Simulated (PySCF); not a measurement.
**Computed data sheet: 1-cyclopropylethanol (`C[C@H](O)C1CC1`)**

Compound: 1-cyclopropylethanol, C5H10O.
Z-matrix (Å and degrees, GFN2-xTB geometry), rows numbered from 1:
```
C 
C   1  1.5307
O   2  1.4142  1  111.30
C   2  1.5166  1  110.57  3  -124.58
C   4  1.4993  2  119.91  1  -160.79
C   5  1.4971  4   60.03  2   109.48
H   1  1.0871  2  110.06  3   -55.30
H   1  1.0862  2  110.06  3  -175.59
H   1  1.0892  2  110.32  3    64.51
H   2  1.0951  1  109.48  3   114.74
H   3  0.9640  2  108.54  1   -63.62
H   4  1.0853  2  113.27  1    54.68
H   5  1.0794  4  118.42  6   108.39
H   5  1.0789  4  117.67  6  -108.26
H   6  1.0796  4  117.85  5   107.99
H   6  1.0795  4  118.46  5  -108.46
```

Some functional groups and rings: alcohol and cyclopropane ring.

GFN2-xTB geometry:

```
Point group of the GFN2-xTB geometry                  : C1
Rotational constants A, B, C of the GFN2-xTB geometry : 6.061, 2.624, 2.029 GHz
```

PBE0/def2-SVPD ground state and vertical TDDFT (core frozen in the response) (PySCF):

```
Dipole moment                                                     : 1.70 D
HOMO energy                                                       : -7.74 eV
LUMO energy                                                       : 0.69 eV
HOMO–LUMO gap                                                     : 8.43 eV
Lowest singlet excitation                                         : 7.02 eV (177 nm, f = 0.015)
Lowest triplet excitation (Tamm–Dancoff)                          : 6.75 eV
Static isotropic polarisability                                   : 63.6 au
Electronic spatial extent ⟨r²⟩ about the centre of nuclear charge : 654 bohr²
```

From PBE0/pcSseg-1 ground state and GIAO shieldings, non-relativistic (PySCF):

```
Lowest Hirshfeld atomic charge                              : -0.23 e on O3
Highest Hirshfeld atomic charge                             : +0.16 e on H11
13C chemical shifts (computed TMS as zero) by class         : 78.4 (C2), 27.2 (C1), 23.4 (C4), 5.9 (C5), 5.6 (C6) ppm
1H chemical shifts (computed TMS as zero) by class          : 2.64 (H10), 1.30 (H7/H8/H9), 0.52 (H13), 0.50 (H14), 0.50 (H16), 0.35 (H12), 0.08 (H15), -0.06 (H11) ppm
Isotropic shieldings of nuclei other than C and H, by class : 259 (O3) ppm
Mayer bond orders between heavy atoms                       : C1–C2 1.03, C2–O3 0.92, C2–C4 0.98, C4–C5 0.95, C5–C6 0.98, C6–C4 0.94
```

Monoisotopic mass from the formula: 86.0732 u.

With B = h/(8π²I), that is 505.379 GHz u Å² over I, the principal moments of inertia are 83.4, 192.6 and 249.1 u Å² (most abundant isotopes); the inertial defect Ic − Ia − Ib is -26.9 u Å² (zero for a rigid planar frame, negative otherwise). The polarisability is 9.43 Å³ as a volume (1 au = 0.148185 Å³), or 1.33 au for each of the 48 electrons. A dipole of 1.70 D is allowed in C1, and pure rotational transitions are dipole-allowed. The principal polarisabilities are 56.4, 63.5 and 71.1 au; their mean is the isotropic value.

Isolated species at its GFN2-xTB geometry (one conformer only). NMR classes are plain means over equivalent atoms (diastereotopic ones count apart unless rotation or inversion swaps them), as if these changed places fast; in this geometry the members of some classes differ.

For the TDDFT job (PBE0/def2-SVPD), hardware: one thread of an Arm Neoverse V2, no GPU, shared host with 192 logical CPUs at a one-minute load of 48. Cost: 27 s (grids of density and orbitals included), 0.82 GiB resident at most.
